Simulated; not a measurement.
The first iterations of a band of BF2H + H (5 atoms, charge 0, multiplicity 2).

These are results of UKS r2SCAN-D4/6-31G*, not measurements.

```
movable images  : 5
climbing image  : yes
spring          : 5.0 eV/Å²
optimiser       : quadratic models (default)
start path      : through a guess of the saddle point
force threshold : 0.03 eV/Å
iteration limit : 60
end points      : relaxed
```

Image 0:

```xyz
5
Properties=species:S:1:pos:R:3
B 0.000 0.002 -0.176
H 0.000 0.009 1.018
F 1.133 -0.001 -0.854
F -1.133 -0.001 -0.854
H 0.000 -0.009 3.387
```

Image 6:

```xyz
5
Properties=species:S:1:pos:R:3
B 0.000 0.000 -0.487
H 0.000 -0.001 2.266
F 1.145 0.000 -1.135
F -1.145 0.000 -1.135
H 0.000 -0.001 3.011
```

| iteration | highest image above the first end (eV) | largest band force component (eV/Å) |
| --- | --- | --- |
| 1 | 0.366 | 1.936 |
| 2 | 0.394 | 2.334 |
| 3 | 0.334 | 3.393 |
| 4 | 0.363 | 1.017 |

**Question.** Does the band converge within its limit, and where does its top end?

**Answer.** It converged. It ended after 14 iterations with the highest image 0.354 eV above the first end. A vibrational analysis at the climbing image gives one clearly imaginary mode, 981i cm⁻¹: a first-order saddle point.

Run time: 3.4 min on 1 thread of Arm Neoverse V1 (shared host), peak memory 0.13 GiB.
